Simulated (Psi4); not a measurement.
**U-wB97X/aug-cc-pVDZ run of C2H2F (SMILES C=[C]F)**

Aim: the vertical doublet–quartet gap of C2H2F at U-wB97X/aug-cc-pVDZ, from 2 runs. 

The results are computed with Psi4 1.11.

1 further run of the same task is left out (set aside as unsound or not needed).

## (1) The structure to begin with

C2H2F has 5 atoms, charge 0, and is taken as a doublet. SMILES: `C=[C]F`. The coordinates come from a PBE0-D4/def2-TZVP relaxation.

Bond lengths: C1–C2 1.309 Å, C2–F3 1.302 Å, C1–H4 1.087 Å, C1–H5 1.080 Å. Angles: C1–C2–F3 130.3°, C2–C1–H4 120.7°, C2–C1–H5 119.9°, H4–C1–H5 119.4°.

## (2) Energy and forces at U-wB97X/aug-cc-pVDZ

Input file input.inp:

```
memory 1600 mb

molecule mol {
  0 2
  C      0.92256429    -0.37870112     0.01587370
  C     -1.12004067     0.74398518     0.84489655
  F     -3.26091140     1.18958260    -0.28138022
  H      1.01043656    -1.11569430    -1.89993065
  H      2.54205958    -0.57863414     1.24249493
  units au
  symmetry c1
}

set reference uks
set puream true
set e_convergence 1e-09
set d_convergence 1e-08
set scf_type pk
set dft_radial_points 99
set dft_spherical_points 590
set maxiter 200

e, wfn = gradient("wb97x/aug-cc-pVDZ", return_wfn=True)
oeprop(wfn, "WIBERG_LOWDIN_INDICES", "MAYER_INDICES", "DIPOLE")
print_variables()
```

On the command line:

```
psi4 -n 1 input.inp input.out
```

input.out:

```text
[...]
  Running in c1 symmetry.
[...]
  Nuclear repulsion =   60.961139755024917
[...]
  Multiplicity = 2
[...]
  Nalpha       = 12
  Nbeta        = 11
[...]
    Number of basis functions: 87
[...]
   @UKS iter   1:  -176.98364723004050   -5.40162e-01   5.67519e-03 DIIS/ADIIS
[...]
   @UKS iter  14:  -177.11294584398976   -3.83693e-12   8.53978e-09 DIIS
[...]
   @S^2 Observed:                7.634845848E-01
[...]
    Orbital Energies [Eh]
    ---------------------
    Alpha Occupied:
       1A    -24.826830     2A    -10.387929     3A    -10.285616
       4A     -1.412162     5A     -0.920340     6A     -0.751240
       7A     -0.641260     8A     -0.622953     9A     -0.621601
      10A     -0.543201    11A     -0.386744    12A     -0.375226
    Alpha Virtual:
      13A      0.047249    14A      0.058299    15A      0.079374
      16A      0.080466    17A      0.119643    18A      0.121494
      19A      0.134256    20A      0.166982    21A      0.168194
      22A      0.179680    23A      0.215671    24A      0.233452
      25A      0.253707    26A      0.285186    27A      0.293139
[...]
  @UKS Final Energy:  -177.11294584398976
   => Energetics <=
    Nuclear Repulsion Energy =             60.9611397550249166
    One-Electron Energy =                -362.7289840719852236
    Two-Electron Energy =                 140.1931473835170436
    DFT Exchange-Correlation Energy =     -15.5382489105465016
    Empirical Dispersion Energy =           0.0000000000000000
    VV10 Nonlocal Energy =                  0.0000000000000000
    Total Energy =                       -177.1129458439897633
[...]
  -Total Gradient:
     Atom            X                  Y                   Z
    ------   -----------------  -----------------  -----------------
       1       -0.005593439910     0.003447304096     0.003299098707
       2       -0.003758854548    -0.002684296260    -0.011455057863
       3        0.012941446659    -0.002543784123     0.007226494901
       4        0.000106501377     0.001460444228     0.004096652785
       5       -0.003718040626     0.000317933821    -0.003198203794
[...]
 Multipole Moments:
 ------------------------------------------------------------------------------------
     Multipole            Electronic (a.u.)      Nuclear  (a.u.)        Total (a.u.)
 ------------------------------------------------------------------------------------
 L = 1.  Multiply by 2.5417464519 to convert [e a0] to [Debye]
 Dipole X            :         -3.7020562            4.0554146            0.3533584
 Dipole Y            :          1.5325416           -1.7111878           -0.1786461
 Dipole Z            :          0.1320367           -0.2330006           -0.1009638
 Magnitude           :                                                    0.4086200
[...]
```

Wall time 61 s (1 thread of AMD EPYC 7R43 (Zen 3), shared host); peak memory 1.1 GiB.

## (3) The quartet

Input file job.json:

```json
{
 "schema_name": "qcschema_input",
 "schema_version": 1,
 "molecule": {
  "schema_name": "qcschema_molecule",
  "schema_version": 2,
  "symbols": ["C", "C", "F", "H", "H"],
  "geometry": [0.92256429, -0.37870112, 0.0158737, -1.12004067, 0.74398518, 0.84489655, -3.2609114, 1.1895826, -0.28138022, 1.01043656, -1.1156943, -1.89993065, 2.54205958, -0.57863414, 1.24249493],
  "molecular_charge": 0,
  "molecular_multiplicity": 4,
  "fix_symmetry": "c1",
  "fix_com": true,
  "fix_orientation": true
 },
 "driver": "gradient",
 "model": {
  "method": "wb97x",
  "basis": "aug-cc-pVDZ"
 },
 "keywords": {
  "reference": "uks",
  "puream": true,
  "e_convergence": 1e-09,
  "d_convergence": 1e-08,
  "scf_type": "pk",
  "dft_radial_points": 99,
  "dft_spherical_points": 590,
  "maxiter": 200,
  "scf_properties": ["DIPOLE", "MAYER_INDICES", "MULLIKEN_CHARGES"]
 }
}
```

On the command line:

```
psi4 --qcschema job.json -n 1 --memory 1600MB
```

stdout:

```text
[...]
  Running in c1 symmetry.
[...]
  Nuclear repulsion =   60.961139755024909
[...]
  Multiplicity = 4
[...]
  Nalpha       = 13
  Nbeta        = 10
[...]
    Number of basis functions: 87
[...]
   @UKS iter   1:  -176.83132824462265   -3.87843e-01   4.86589e-03 DIIS/ADIIS
[...]
   @UKS iter  13:  -176.94442468862414   -1.14824e-11   5.50303e-09 DIIS
[...]
   @S^2 Observed:                3.757726752E+00
[...]
  @UKS Final Energy:  -176.94442468862414
   => Energetics <=
    Nuclear Repulsion Energy =             60.9611397550249094
    One-Electron Energy =                -362.5144609237745499
    Two-Electron Energy =                 140.1948708469153644
    DFT Exchange-Correlation Energy =     -15.5859743667898929
    Empirical Dispersion Energy =           0.0000000000000000
    VV10 Nonlocal Energy =                  0.0000000000000000
    Total Energy =                       -176.9444246886241388
[...]
 Multipole Moments:
 ------------------------------------------------------------------------------------
     Multipole            Electronic (a.u.)      Nuclear  (a.u.)        Total (a.u.)
 ------------------------------------------------------------------------------------
 L = 1.  Multiply by 2.5417464519 to convert [e a0] to [Debye]
 Dipole X            :         27.4032086          -26.9805647            0.4226438
 Dipole Y            :        -11.4132490           11.2036193           -0.2096297
 Dipole Z            :         -2.0844698            1.9747638           -0.1097060
 Magnitude           :                                                    0.4843633
[...]
  Mulliken Charges: (a.u.)
   Center  Symbol    Alpha    Beta     Spin     Total
       1     C     3.20358  2.08830  1.11528  0.70812
       2     C     3.84448  1.89398  1.95049  0.26154
       3     F     4.72789  4.61229  0.11559 -0.34018
       4     H     0.65533  0.71328 -0.05795 -0.36861
       5     H     0.56873  0.69215 -0.12342 -0.26088
   Total alpha = 13.00000, Total beta = 10.00000, Total charge =  0.00000
  Mayer Bond Indices:
  Total Bond Index:
[...]
  -Total Gradient:
     Atom            X                  Y                   Z
    ------   -----------------  -----------------  -----------------
       1       -0.170570185297     0.098847817212     0.083125422420
       2        0.161693151014    -0.103468104456    -0.105433325940
       3        0.017291010878     0.000474552578     0.020198016583
       4       -0.003782126516     0.002404556975     0.002433360021
       5       -0.004657906757     0.001741678838    -0.000350578697
[...]
```

The result, in JSON:

```text
{
 "driver": "gradient",
 "model": {
  "method": "wb97x",
  "basis": "aug-cc-pVDZ"
 },
 "success": true,
 "return_result": [-0.17057018529656348, 0.09884781721188986, 0.08312542241995084, 0.16169315101372586, -0.1034681044561948, -0.10543332594025237, 0.01729101087776802, 0.0004745525777341206, 0.02019801658279391, -0.0037821265159277122, 0.002404556974802359, 0.002433360020956482, -0.004657906756825939, 0.0017416788379472446, -0.00035057869691727805],
 "properties": {
  "calcinfo_nbasis": 87,
  "calcinfo_nmo": 87,
  "calcinfo_nalpha": 13,
  "calcinfo_nbeta": 10,
  "calcinfo_natom": 5,
  "nuclear_repulsion_energy": 60.96113975502491,
  "return_energy": -176.94442468862414,
  "return_gradient": [-0.17057018529656348, 0.09884781721188986, 0.08312542241995084, 0.16169315101372586, -0.1034681044561948, -0.10543332594025237, 0.01729101087776802, 0.0004745525777341206, 0.02019801658279391, -0.0037821265159277122, 0.002404556974802359, 0.002433360020956482, -0.004657906756825939, 0.0017416788379472446, -0.00035057869691727805],
  "scf_one_electron_energy": -362.51446092377455,
  "scf_two_electron_energy": 140.19487084691536,
  "scf_xc_energy": -15.585974366789893,
  "scf_dipole_moment": [0.422643821049526, -0.20962969835617073, -0.1097060124295719],
  "scf_total_energy": -176.94442468862414,
  "scf_total_gradient": [-0.17057018529656348, 0.09884781721188986, 0.08312542241995084, 0.16169315101372586, -0.1034681044561948, -0.10543332594025237, 0.01729101087776802, 0.0004745525777341206, 0.02019801658279391, -0.0037821265159277122, 0.002404556974802359, 0.002433360020956482, -0.004657906756825939, 0.0017416788379472446, -0.00035057869691727805],
  "scf_iterations": 13
 }
}
```

Wall time 48 s (1 thread of AMD EPYC 7R43 (Zen 3), shared host); peak memory 1.1 GiB.

## (4) What came out

Level: U-wB97X/aug-cc-pVDZ.

```
                                        quantity          value
                           doublet: total energy  -177.11295 Eh
                          doublet: dipole moment         1.04 D
     doublet: HOMO energy (highest over α and β)      -10.21 eV
      doublet: LUMO energy (lowest over α and β)       -0.58 eV
                                   doublet: ⟨S²⟩          0.763
               doublet: largest force on an atom     0.773 eV/Å
                           quartet: total energy  -176.94442 Eh
                          quartet: dipole moment         1.23 D
     quartet: HOMO energy (highest over α and β)       -5.61 eV
      quartet: LUMO energy (lowest over α and β)       -2.15 eV
                                   quartet: ⟨S²⟩          3.758
               quartet: largest force on an atom    11.262 eV/Å
vertical energy of the quartet above the doublet       4.586 eV
```

**Reading.** At this shape the quartet lies 4.59 eV (106 kcal/mol) above the doublet. The largest force (doublet) is 0.77 eV/Å: the shape isn't a stationary point for this species at this level.
